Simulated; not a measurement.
Compare A (`CC(F)=C=N`) with its isomer B (`C=NC(=C)F`).

Program: an electronic-structure code. Geometries: PBE0-D4/def2-TZVP. ΔE: electronic, gas phase. CCSD(T)/CBS adds triple-zeta CCSD(T) − MP2 to the extrapolated MP2 energy (def2 sets, frozen cores). Functionals use def2-TZVPP. One conformer a species, not always the lowest.

Q: Which is lower in electronic energy at CCSD(T)/CBS, and by how much? (Best estimate.)

A: the program gave: B, by 48.3 kJ/mol.

Q: Give E(B) − E(A) in kJ/mol with PBE-D4, LDA (SPW92), HF/def2-TZVPP, ωB97M-V, BLYP-D4, CCSD(T)/def2-TZVPP, CCSD(T)/def2-SVP. (Estimate.)

A: Computed: PBE-D4 -36.3, LDA (SPW92) -38.6, HF/def2-TZVPP -55.7, ωB97M-V -41.4, BLYP-D4 -40.5, CCSD(T)/def2-TZVPP -48.2, CCSD(T)/def2-SVP -55.4. None reverses the order clearly.

Q: Does the order hold for the free energy at 298.15 K (harmonic terms from PBE0-D4)? (Best estimate.)

A: Computed: Yes: G(B) − G(A) = -45.6 kJ/mol, for one conformer each.

Largest T1 diagnostic: 0.013.

In def2-TZVPP, CCSD(T) changes the Hartree–Fock value by +7.5 kJ/mol (the triples alone add −0.9 kJ/mol) and MP2 changes it by +10.3 kJ/mol. At CCSD(T), def2-SVP lies −7.1 kJ/mol from the extrapolated value and def2-TZVPP +0.1 kJ/mol.

Wall times of runs on species here (9 atoms): BLYP-D4/def2-TZVPP single point (2 runs), 2.2 to 2.7 s each; PBE0-D4/def2-TZVP vibrational analysis (2 runs), 2.3 to 3.1 min each. They ran on 2 threads of Arm Neoverse V2 or Intel Xeon Platinum 8259CL. The hosts were shared with other jobs. The program was a development build.
